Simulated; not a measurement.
**CH3MgSi+: an energy map over angle Si2–C1–H5 and angle H4–C1–H5**

A grid of calculations on CH₃MgSi, SMILES C=[Si+][MgH], charge +1, to see where the energy is lowest and how it rises around there.

Program: an electronic-structure code. Level of theory: RHF/def2-TZVP. These are calculated values, not measurements.

## (1) The starting structure

SMILES `C=[Si+][MgH]`, 6 atoms, charge 1, spin multiplicity 1.

Atoms are counted from 1 here; the program's logs count them from 0.

Bond lengths: C1–Si2 1.703 Å, C1–H4 1.109 Å, C1–H5 1.109 Å, Si2–Mg3 2.772 Å, Mg3–H6 1.672 Å. Angles: Si2–C1–H4 123.3°, Si2–C1–H5 121.9°, H4–C1–H5 114.8°, C1–Si2–Mg3 178.8°, Si2–Mg3–H6 179.4°.

As a file:

```
C    -1.12428    0.13921   -1.46873
Si   -0.09421   -0.01483   -0.12170
Mg    1.57847   -0.20666    2.08067
H    -1.98813   -0.53049   -1.65402
H    -0.96785    0.92122   -2.23941
H     2.59599   -0.30846    3.40319
```

This geometry comes from a loose relaxation at PBE in a small basis, which is not shown.

## (2) The minimum at this level

File input.yaml:

```yaml
crystal:
  periodic: [false, false, false]
  atoms:
    - { symbol: C, position_ang: [-1.124277, 0.139207, -1.468726] }
    - { symbol: Si, position_ang: [-0.094207, -0.014833, -0.1217] }
    - { symbol: Mg, position_ang: [1.57847, -0.206656, 2.08067] }
    - { symbol: H, position_ang: [-1.988134, -0.53049, -1.654017] }
    - { symbol: H, position_ang: [-0.967851, 0.921223, -2.239407] }
    - { symbol: H, position_ang: [2.595989, -0.308462, 3.403189] }
total_charge: 1
basis:
  gaussian: { orbitals: def2-TZVP }
hamiltonian:
  xc: hf
output:
  forces: true
relax:
  f_tol: 0.003
  max_steps: 120
```

The run is started by

```console
$ dft run input.yaml --threads 1 --pin off --max-ram 2560MiB --backend cpu --events-out ev --progress --plain --runs-dir out
```

The program printed (excerpt; [...] marks lines left out):

```text
Warning: RAYON_NUM_THREADS=1 ignored (pool sized by the plan → 1); use --threads N
[...]
Functional definition: HF
[...]
1017 factors; their error is unknown
[...]
mean field -14363.27444272 eV, -527.8405999929 hartree, gradient 2.3e-5 eV, S^2 0.000000; 1 other end points of the search recorded, 0 dependent functions left out
[...]
reference -14363.27444272 eV, -527.8405999929 hartree; 17, 17 occupied and 101, 101 virtual orbitals, 1017 factors
relax step   1: F+E_penalty+E_count = -14363.27444272 eV  Δ(F+E_penalty+E_count) = +0.000e0 eV  max|allowed force component| = 8.627e-1 eV/Å  Δτ_max = 0.0000 Å  (85 SCF iters, accepted)
[...]
relax step   4: F+E_penalty+E_count = -14363.29987221 eV  Δ(F+E_penalty+E_count) = -8.566e-3 eV  max|allowed force component| = 9.065e-1 eV/Å  Δτ_max = 0.0131 Å  (35 SCF iters, accepted)
[...]
relax step   7: F+E_penalty+E_count = -14363.32573666 eV  Δ(F+E_penalty+E_count) = -4.483e-4 eV  max|allowed force component| = 2.102e-2 eV/Å  Δτ_max = 0.0166 Å  (35 SCF iters, accepted)
[...]
relax step  10: F+E_penalty+E_count = -14363.32587291 eV  Δ(F+E_penalty+E_count) = -4.553e-6 eV  max|allowed force component| = 4.389e-3 eV/Å  Δτ_max = 0.0027 Å  (36 SCF iters, accepted)
[...]
relax step  11: F+E_penalty+E_count = -14363.32588821 eV  Δ(F+E_penalty+E_count) = -1.530e-5 eV  max|allowed force component| = 5.892e-4 eV/Å  Δτ_max = 0.0077 Å  (35 SCF iters, accepted)
[...]
relax step  12: F+E_penalty+E_count = -14363.32589372 eV  Δ(F+E_penalty+E_count) = -5.507e-6 eV  max|allowed force component| = 2.222e-3 eV/Å  Δτ_max = 0.0092 Å  (35 SCF iters, accepted)
1017 factors; their error is unknown
[...]
mean field -14363.32589372 eV, -527.8424907821 hartree, gradient 1.3e-5 eV, S^2 0.000000; 2 other end points of the search recorded, 0 dependent functions left out
[...]
reference -14363.32589372 eV, -527.8424907821 hartree; 17, 17 occupied and 101, 101 virtual orbitals, 1017 factors
Total energy: -14363.32589372 eV, -527.8424907821 hartree
Atom 0 at    -1.111151     0.140530    -1.460960 Å, force    -0.001494     0.001317    -0.002222 eV/Å
Atom 1 at    -0.099786     0.012089    -0.135015 Å, force     0.001013     0.000062     0.001218 eV/Å
Atom 2 at     1.567706    -0.197602     2.059893 Å, force    -0.000979    -0.000077    -0.001040 eV/Å
Atom 3 at    -1.946756    -0.523291    -1.618480 Å, force     0.001146     0.000598     0.000050 eV/Å
Atom 4 at    -0.976288     0.892798    -2.222314 Å, force     0.000208    -0.002026     0.002164 eV/Å
Atom 5 at     2.566264    -0.324535     3.376884 Å, force     0.000106     0.000126    -0.000170 eV/Å
Dipole moment:     0.083625    -0.009969     0.107894 e Å
```

It took 21 s on 1 thread of Arm Neoverse V2, shared host; peak memory 0.19 GiB.

Step by step: (the energy doesn't fall at every step)

```csv
step,energy from step 1 (eV),largest force component (eV/Å)
1,0.0000,0.8627
2,0.0689,0.9304
3,-0.0169,0.8176
4,-0.0254,0.9065
5,-0.0508,0.1012
6,-0.0508,0.0498
7,-0.0513,0.0210
8,-0.0514,0.0026
9,-0.0514,0.0196
10,-0.0514,0.0044
11,-0.0514,0.0006
12,-0.0515,0.0022
```

Distances of close pairs at the start and the end, largest changes first:

```csv
bond,before (Å),after (Å),change (Å)
C1–H5,1.109,1.079,-0.030
C1–Si2,1.703,1.673,-0.030
C1–H4,1.109,1.079,-0.030
Mg3–H6,1.672,1.658,-0.014
Si2–Mg3,2.772,2.764,-0.008
```

## (3) Plan of the scan

The axes are (1) angle Si2–C1–H5: 15 values from 97.5 to 147.5 °; (2) angle H4–C1–H5: 15 values from 80 to 150 °.

Nothing else is relaxed (all other coordinates rigid). Energies count from the relaxed molecule at the same level. Points are written as (first, second).

Below, 3 of the grid's runs; all are launched alike.

## (4) Point (122.5°, 115°)

File input.yaml:

```yaml
crystal:
  periodic: [false, false, false]
  atoms:
    - { symbol: C, position_ang: [-1.111151, 0.14053, -1.46096] }
    - { symbol: Si, position_ang: [-0.099624, 0.012326, -0.135116] }
    - { symbol: Mg, position_ang: [1.568137, -0.196974, 2.059626] }
    - { symbol: H, position_ang: [-1.946829, -0.523133, -1.618758] }
    - { symbol: H, position_ang: [-0.976288, 0.892798, -2.222314] }
    - { symbol: H, position_ang: [2.566856, -0.323674, 3.376517] }
total_charge: 1
basis:
  gaussian: { orbitals: def2-TZVP }
hamiltonian:
  xc: hf
output:
  forces: true
```

The run is started by

```console
$ dft run input.yaml --threads 1 --pin off --max-ram 2560MiB --backend cpu --events-out ev --progress --plain --runs-dir out
```

The program printed (excerpt; [...] marks lines left out):

```text
Warning: RAYON_NUM_THREADS=1 ignored (pool sized by the plan → 1); use --threads N
[...]
Functional definition: HF
[...]
1017 factors; their error is unknown
[...]
mean field -14363.32589350 eV, -527.8424907742 hartree, gradient 2.0e-5 eV, S^2 0.000000; 1 other end points of the search recorded, 0 dependent functions left out
[...]
reference -14363.32589350 eV, -527.8424907742 hartree; 17, 17 occupied and 101, 101 virtual orbitals, 1017 factors
Total energy: -14363.32589350 eV, -527.8424907742 hartree
Atom 0 at    -1.111151     0.140530    -1.460960 Å, force    -0.002240     0.001568    -0.003392 eV/Å
Atom 1 at    -0.099624     0.012326    -0.135116 Å, force     0.000446    -0.000350     0.001066 eV/Å
Atom 2 at     1.568137    -0.196974     2.059626 Å, force    -0.000944    -0.000021    -0.001069 eV/Å
Atom 3 at    -1.946829    -0.523133    -1.618758 Å, force     0.001682     0.000034     0.001355 eV/Å
Atom 4 at    -0.976288     0.892798    -2.222314 Å, force     0.000956    -0.001351     0.002209 eV/Å
Atom 5 at     2.566856    -0.323674     3.376517 Å, force     0.000100     0.000119    -0.000169 eV/Å
Dipole moment:     0.083634    -0.009937     0.107867 e Å
```

Wall time 1.7 s (1 thread of Arm Neoverse V2, shared host); peak memory 0.18 GiB.

On the map this point reads 0.00 eV.

## (5) The run at (140.4°, 150°)

File input.yaml:

```yaml
crystal:
  periodic: [false, false, false]
  atoms:
    - { symbol: C, position_ang: [-1.111151, 0.14053, -1.46096] }
    - { symbol: Si, position_ang: [-0.422853, -0.381414, -0.028722] }
    - { symbol: Mg, position_ang: [0.710467, -1.241412, 2.341534] }
    - { symbol: H, position_ang: [-1.657534, -0.701685, -1.066186] }
    - { symbol: H, position_ang: [-0.976288, 0.892798, -2.222314] }
    - { symbol: H, position_ang: [1.388416, -1.758165, 3.763169] }
total_charge: 1
basis:
  gaussian: { orbitals: def2-TZVP }
hamiltonian:
  xc: hf
output:
  forces: true
```

The run is started by

```console
$ dft run input.yaml --threads 1 --pin off --max-ram 2560MiB --backend cpu --events-out ev --progress --plain --runs-dir out
```

The program printed (excerpt; [...] marks lines left out):

```text
Warning: RAYON_NUM_THREADS=1 ignored (pool sized by the plan → 1); use --threads N
[...]
Functional definition: HF
[...]
1017 factors; their error is unknown
[...]
mean field -14361.97434320 eV, -527.7928222166 hartree, gradient 1.8e-5 eV, S^2 0.000000; 0 other end points of the search recorded, 0 dependent functions left out
[...]
reference -14361.97434320 eV, -527.7928222166 hartree; 17, 17 occupied and 101, 101 virtual orbitals, 1017 factors
Total energy: -14361.97434320 eV, -527.7928222166 hartree
Atom 0 at    -1.111151     0.140530    -1.460960 Å, force     3.631619     0.714122     3.331517 eV/Å
Atom 1 at    -0.422853    -0.381414    -0.028722 Å, force     1.041551     1.485387    -0.606382 eV/Å
Atom 2 at     0.710467    -1.241412     2.341534 Å, force    -0.091460    -0.153400     0.081376 eV/Å
Atom 3 at    -1.657534    -0.701685    -1.066186 Å, force    -3.248329    -1.131881    -2.376988 eV/Å
Atom 4 at    -0.976288     0.892798    -2.222314 Å, force    -1.346224    -0.932561    -0.421900 eV/Å
Atom 5 at     1.388416    -1.758165     3.763169 Å, force     0.012842     0.018333    -0.007622 eV/Å
Dipole moment:     0.107355    -0.034256     0.165068 e Å
```

Wall time 1.6 s (1 thread of Arm Neoverse V2, shared host); peak memory 0.18 GiB.

Energy on the map's scale: 1.35 eV.

## (6) The run at (136.8°, 145°)

File input.yaml:

```yaml
crystal:
  periodic: [false, false, false]
  atoms:
    - { symbol: C, position_ang: [-1.111151, 0.14053, -1.46096] }
    - { symbol: Si, position_ang: [-0.351371, -0.305108, -0.03912] }
    - { symbol: Mg, position_ang: [0.900128, -1.039009, 2.314018] }
    - { symbol: H, position_ang: [-1.714429, -0.694493, -1.140804] }
    - { symbol: H, position_ang: [-0.976288, 0.892798, -2.222314] }
    - { symbol: H, position_ang: [1.648993, -1.480187, 3.725492] }
total_charge: 1
basis:
  gaussian: { orbitals: def2-TZVP }
hamiltonian:
  xc: hf
output:
  forces: true
```

The run is started by

```console
$ dft run input.yaml --threads 1 --pin off --max-ram 2560MiB --backend cpu --events-out ev --progress --plain --runs-dir out
```

The program printed (excerpt; [...] marks lines left out):

```text
Warning: RAYON_NUM_THREADS=1 ignored (pool sized by the plan → 1); use --threads N
[...]
Functional definition: HF
[...]
1017 factors; their error is unknown
[...]
mean field -14362.40720992 eV, -527.8087297753 hartree, gradient 1.7e-5 eV, S^2 0.000000; 0 other end points of the search recorded, 0 dependent functions left out
[...]
reference -14362.40720992 eV, -527.8087297753 hartree; 17, 17 occupied and 101, 101 virtual orbitals, 1017 factors
Total energy: -14362.40720992 eV, -527.8087297753 hartree
Atom 0 at    -1.111151     0.140530    -1.460960 Å, force     2.920269     0.511481     2.755750 eV/Å
Atom 1 at    -0.351371    -0.305108    -0.039120 Å, force     0.646925     1.057095    -0.540424 eV/Å
Atom 2 at     0.900128    -1.039009     2.314018 Å, force    -0.075019    -0.129405     0.071075 eV/Å
Atom 3 at    -1.714429    -0.694493    -1.140804 Å, force    -2.324399    -0.606120    -1.949576 eV/Å
Atom 4 at    -0.976288     0.892798    -2.222314 Å, force    -1.179284    -0.847955    -0.331850 eV/Å
Atom 5 at     1.648993    -1.480187     3.725492 Å, force     0.011509     0.014905    -0.004974 eV/Å
Dipole moment:     0.106372    -0.028471     0.156846 e Å
```

Wall time 1.6 s (1 thread of Arm Neoverse V2, shared host); peak memory 0.18 GiB.

Energy on the map's scale: 0.92 eV.

## (7) All points together

225 points were computed. Energies in eV, from the relaxed molecule at the same level:

```csv
"angle H4–C1–H5 (°) ↓, angle Si2–C1–H5 (°) →",97.5,101.1,104.7,108.2,111.8,115.4,118.9,122.5,126.1,129.7,133.2,136.8,140.4,143.9,147.5
150,0.74,0.72,0.72,0.72,0.74,0.77,0.81,0.86,0.93,1.01,1.10,1.21,1.35,1.51,1.72
145,0.58,0.55,0.54,0.54,0.54,0.56,0.59,0.63,0.69,0.75,0.83,0.92,1.03,1.15,1.30
140,0.44,0.41,0.39,0.38,0.38,0.39,0.41,0.44,0.48,0.54,0.60,0.67,0.76,0.86,0.98
135,0.33,0.30,0.27,0.25,0.24,0.25,0.26,0.28,0.32,0.36,0.41,0.47,0.55,0.63,0.72
130,0.25,0.21,0.18,0.16,0.14,0.14,0.14,0.16,0.18,0.22,0.26,0.31,0.37,0.44,0.52
125,0.20,0.16,0.12,0.09,0.07,0.06,0.06,0.07,0.09,0.11,0.15,0.19,0.24,0.30,0.37
120,0.18,0.13,0.09,0.06,0.04,0.02,0.02,0.02,0.03,0.05,0.07,0.11,0.15,0.20,0.26
115,0.19,0.14,0.10,0.06,0.04,0.02,0.00,0.00,0.00,0.02,0.04,0.06,0.10,0.14,0.19
110,0.23,0.18,0.13,0.10,0.07,0.04,0.03,0.02,0.02,0.02,0.04,0.06,0.08,0.12,0.16
105,0.30,0.25,0.20,0.16,0.13,0.10,0.09,0.07,0.07,0.07,0.07,0.09,0.11,0.14,0.17
100,0.40,0.35,0.30,0.26,0.23,0.20,0.18,0.16,0.15,0.15,0.15,0.16,0.17,0.20,0.22
95,0.53,0.48,0.43,0.40,0.36,0.33,0.31,0.29,0.27,0.26,0.26,0.27,0.28,0.29,0.31
90,0.68,0.64,0.60,0.56,0.52,0.49,0.47,0.44,0.43,0.42,0.41,0.41,0.42,0.43,0.44
85,0.87,0.83,0.79,0.75,0.72,0.69,0.66,0.64,0.62,0.61,0.60,0.59,0.60,0.60,0.61
80,1.09,1.05,1.01,0.97,0.94,0.91,0.89,0.86,0.84,0.83,0.82,0.81,0.81,0.81,0.82
```

The largest force on an atom (eV/Å) at each point:

| angle H4–C1–H5 (°) ↓, angle Si2–C1–H5 (°) → | 97.5 | 101.1 | 104.7 | 108.2 | 111.8 | 115.4 | 118.9 | 122.5 | 126.1 | 129.7 | 133.2 | 136.8 | 140.4 | 143.9 | 147.5 |
| --- | --- | --- | --- | --- | --- | --- | --- | --- | --- | --- | --- | --- | --- | --- | --- |
| 150 | 3.17 | 3.10 | 3.07 | 3.09 | 3.16 | 3.27 | 3.43 | 3.63 | 3.86 | 4.12 | 4.40 | 4.69 | 4.98 | 5.25 | 5.52 |
| 145 | 2.85 | 2.75 | 2.68 | 2.67 | 2.70 | 2.78 | 2.90 | 3.07 | 3.27 | 3.51 | 3.77 | 4.05 | 4.34 | 4.62 | 4.89 |
| 140 | 2.51 | 2.38 | 2.29 | 2.24 | 2.24 | 2.29 | 2.38 | 2.51 | 2.68 | 2.89 | 3.12 | 3.38 | 3.66 | 3.94 | 4.23 |
| 135 | 2.15 | 2.00 | 1.89 | 1.82 | 1.79 | 1.80 | 1.85 | 1.95 | 2.09 | 2.26 | 2.47 | 2.71 | 2.97 | 3.24 | 3.53 |
| 130 | 1.79 | 1.62 | 1.49 | 1.39 | 1.34 | 1.32 | 1.35 | 1.41 | 1.51 | 1.66 | 1.83 | 2.04 | 2.28 | 2.54 | 2.81 |
| 125 | 1.45 | 1.26 | 1.11 | 0.99 | 0.91 | 0.87 | 0.86 | 0.90 | 0.97 | 1.08 | 1.23 | 1.41 | 1.62 | 1.85 | 2.12 |
| 120 | 1.13 | 0.93 | 0.75 | 0.63 | 0.52 | 0.45 | 0.42 | 0.42 | 0.47 | 0.56 | 0.68 | 0.82 | 1.01 | 1.21 | 1.45 |
| 115 | 0.99 | 0.80 | 0.63 | 0.48 | 0.34 | 0.22 | 0.11 | 0.00 | 0.11 | 0.22 | 0.34 | 0.48 | 0.63 | 0.80 | 0.99 |
| 110 | 1.15 | 0.96 | 0.78 | 0.62 | 0.54 | 0.49 | 0.44 | 0.38 | 0.38 | 0.41 | 0.47 | 0.52 | 0.57 | 0.72 | 0.89 |
| 105 | 1.33 | 1.13 | 0.95 | 0.90 | 0.88 | 0.84 | 0.80 | 0.76 | 0.72 | 0.73 | 0.77 | 0.81 | 0.85 | 0.88 | 0.91 |
| 100 | 1.50 | 1.31 | 1.24 | 1.23 | 1.22 | 1.20 | 1.17 | 1.14 | 1.10 | 1.06 | 1.09 | 1.13 | 1.16 | 1.19 | 1.22 |
| 95 | 1.68 | 1.55 | 1.56 | 1.57 | 1.56 | 1.55 | 1.53 | 1.51 | 1.48 | 1.45 | 1.43 | 1.47 | 1.50 | 1.52 | 1.54 |
| 90 | 1.86 | 1.86 | 1.88 | 1.89 | 1.90 | 1.90 | 1.89 | 1.88 | 1.86 | 1.84 | 1.81 | 1.81 | 1.84 | 1.86 | 1.88 |
| 85 | 2.19 | 2.17 | 2.19 | 2.21 | 2.22 | 2.23 | 2.24 | 2.23 | 2.23 | 2.21 | 2.19 | 2.17 | 2.19 | 2.21 | 2.22 |
| 80 | 2.54 | 2.48 | 2.49 | 2.51 | 2.54 | 2.56 | 2.57 | 2.58 | 2.58 | 2.57 | 2.56 | 2.55 | 2.54 | 2.55 | 2.57 |

## (8) Results

| quantity | value |
| --- | --- |
| lowest point | (122.5°, 115°), 0.00 eV |
| highest computed point | (147.5°, 150°), 1.72 eV above the lowest |
| largest force on an atom (eV/Å) | 0.00 at (122.5°, 115°) to 5.52 at (147.5°, 150°); 0.00 at the lowest point |
| time for the whole task | 7.5 min on 1 thread, shared host |

The lowest computed point is at (122.5°, 115°), which is the relaxed molecule at the same level itself. The grid shows no well of another kind. The highest computed point, (147.5°, 150°), lies 1.72 eV above the lowest. Round the minimum the valley is somewhat tilted: raising angle Si2–C1–H5 shifts the best value of angle H4–C1–H5 downwards (coupling k₁₂/√(k₁₁k₂₂) about 0.3).
